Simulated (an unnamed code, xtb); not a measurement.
## Two isomers of C4H5OP

Structure a is `CC1=CP=CO1`, a singlet and structure b is `CC1=PC=CO1`, a singlet. Both are isolated molecules in the gas phase, relaxed with r2SCAN-D4/def2-SVP.

a (Å):

```xyz
11

C     1.2598   -0.2062    0.7069
C     0.3177    0.3824   -0.2803
C    -1.0160    0.6666   -0.2030
C    -0.0331    1.2292   -2.3329
O     0.8718    0.6995   -1.4810
P    -1.6282    1.3760   -1.7219
H     0.7338   -0.4326    1.6430
H     1.7069   -1.1370    0.3210
H     2.0867    0.4885    0.9276
H    -1.6102    0.4729    0.6914
H     0.3883    1.4922   -3.3048
```

b (Å):

```xyz
11

C     1.3191   -0.1114    1.0928
C     0.6969    0.3985   -0.1563
C    -1.1607    0.7105   -1.3837
C    -0.2489    1.2578   -2.2305
O    -0.6463    0.2291   -0.2271
P     1.3942    1.1691   -1.5348
H     1.1397   -1.1936    1.2117
H     0.8964    0.3911    1.9796
H     2.4032    0.0621    1.0780
H    -2.2406    0.5900   -1.4724
H    -0.5127    1.6856   -3.1989
```

Energies in hartree; the thermal terms are from GFN2-xTB frequencies at re-optimised GFN2-xTB minima (ideal gas, soft modes damped towards free rotors, one conformer each, 298.15 K, 1 atm) and include the zero-point energy:

|  | a | b |
| --- | --- | --- |
| E, CCSD(T)/def2-SVP | −570.577751 | −570.577345 |
| E, MP2/def2-SVP | −570.501847 | −570.501551 |
| E, MP2/def2-TZVPP | −571.076676 | −571.076074 |
| zero-point energy | 0.079989 | 0.080043 |
| H(298 K) − E | 0.086818 | 0.086823 |
| G(298 K) − E | 0.050031 | 0.050250 |

Task: Correct the CCSD(T) difference for the basis set by the MP2 change, then work out ΔE, ΔE₀, ΔH and ΔG for a → b in kcal/mol (1 Eh = 627.51 kcal/mol) and the equilibrium ratio [b]/[a].

Result: 1. Differences b − a: CCSD(T) +0.000406, MP2 in the small set +0.000296, MP2 in the large set +0.000602 Eh.
2. ΔE = +0.000406 + (+0.000602 − (+0.000296)) = +0.000712 Eh = +0.45 kcal/mol.
3. ΔE₀ = ΔE + ΔZPE = +0.000712 + (+0.000054) Eh = +0.48 kcal/mol.
4. ΔH = ΔE + (+0.000005) Eh = +0.45 kcal/mol.
5. ΔG = ΔE + (+0.000219) Eh = +0.58 kcal/mol, so ΔS = (ΔH − ΔG)/T = −1.9 J/(mol K).
6. kT = 0.9442 mEh, so K = [b]/[a] = exp(−ΔG/kT) = exp(−0.99) ≈ 0.37.

The two are too close for this level to say which is favoured. An error of 1 kcal/mol in ΔG would change K by a factor of 5.4. Mirror images and further conformers aren't counted.

As drawn, both hold the same kinds of bond in the same numbers.

Other levels gave ΔE = +1.2 (GFN2-xTB); +1.3 (HF/STO-3G, GFN2-xTB geometries); +1.2 (r2SCAN-D4/def2-SVP//GFN2-xTB); 0.0 (r2SCAN-D4/def2-SVP); +0.2 (HF/def2-SVP); +0.2 (MP2/def2-SVP); +0.3 (CCSD(T)/def2-SVP) kcal/mol. The correlated steps freeze 10 core orbitals. Programs: unnamed code, xtb 6.7.1.

Wall-clock times with 11 atoms in the input: unnamed code (10 runs), 0.41 to 87 s each. They ran on 2 threads of Intel Xeon at 2.7 GHz. Each time covers all that its run computed. The hosts were shared, and the unnamed code was a development build.
